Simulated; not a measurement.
Input file:

```yaml
crystal:
  periodic: [false, false, false]
  atoms:
    - { symbol: Si, position_ang: [-0.001297, 1.115587, -0.71224] }
    - { symbol: Si, position_ang: [1.415659, -0.10771, 2.162107] }
    - { symbol: H, position_ang: [0.105118, 0.37019, 2.652882] }
    - { symbol: H, position_ang: [1.924383, -1.180026, 3.047505] }
    - { symbol: H, position_ang: [2.388584, 1.003199, 2.105233] }
    - { symbol: H, position_ang: [1.230145, -0.676492, 0.81927] }
    - { symbol: O, position_ang: [-1.569001, 0.876807, -0.242243] }
    - { symbol: H, position_ang: [-2.000504, 0.05357, -0.421542] }
    - { symbol: H, position_ang: [0.176413, -0.135525, -1.572072] }
basis:
  gaussian: { orbitals: def2-SVP }
hamiltonian:
  xc: hf
relax:
  f_tol: 0.03
  max_steps: 50
```

Run as:

```bash
$ dft run input.yaml --threads 1 --pin off --max-ram 2048MiB --backend cpu --events-out ev --progress --plain --runs-dir out
```

Hardware: 1 thread of Arm Neoverse V1, with other jobs on the host.

Roughly how long does this run take, and how much memory?

20 s, with a peak of 0.16 GiB, for 19 ionic steps.
